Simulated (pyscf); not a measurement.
Thermochemistry of product channels of HO–Hf(OH)(F)–F (SMILES [OH][Hf]([OH])([F])[F]) on the singlet surface, in kJ/mol, from ωB97M-D3(BJ)/def2-TZVP energies (ideal gas, 1 atm, RRHO with modes under 100 cm⁻¹ raised to 100, one conformer, R ln 2 for chiral ones without a mode under 150 cm⁻¹). Single points on ωB97X-D3(BJ)/def2-SVP structures (PySCF, gas phase).

```
products                                                   ΔE  ΔH(298 K)  ΔG(600 K)  ΔG(900 K)
-----------------------------------------------------  ------  ---------  ---------  ---------
H₂O (SMILES O) + O=Hf(F)–F (SMILES [O]=[Hf]([F])[F])   +365.9     +363.6     +280.0     +242.2
O=Hf(OH)–F (SMILES [O]=[Hf]([OH])[F]) + HF (SMILES F)  +405.3     +400.7     +321.1     +283.6
```

These are energies of the channels, which say nothing of barriers. Elements past Kr carry the def2 core potentials, without spin-orbit coupling.
